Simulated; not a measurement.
**Smallest direct gap on the k points sampled of litharge SnO at several levels of theory**

No measured value is used here.

| level (code) | value (eV) |
|---|---|
| LDA+SOC | 1.99 |
| PBE+SOC | 1.99 |
| PBEsol+SOC | 1.93 |
| r²SCAN+SOC | 2.32 |
| LC-ωPBE | 6.94 |
| PBE0 | ___ |
| G0W0@HSE06 | ___ |

Q: Fill in the missing entries.

A: 
- PBE0, value (eV): 3.33
- G0W0@HSE06, value (eV): 3.23 ± 0.03

Computed values are for a static lattice. Levels without +SOC have no spin–orbit coupling; where heavier elements are present it shifts gaps, mostly down, and can invert bands.  A ± on a computed value is a rough bar: the spread of its extrapolation, a floor set from checks against published values, or a statistical error. G0W0@HSE06: filled d or f shells below the valence bands can shift G0W0 gaps through exchange with them, which wasn't tested here. G0W0@HSE06: GW on a hybrid start was not checked against another program. Values are at the measured cell. Cutoffs and k meshes differ between the levels. The program's density-functional and Hartree–Fock values are scalar-relativistic unless marked +SOC, with PAW data made under PBE.
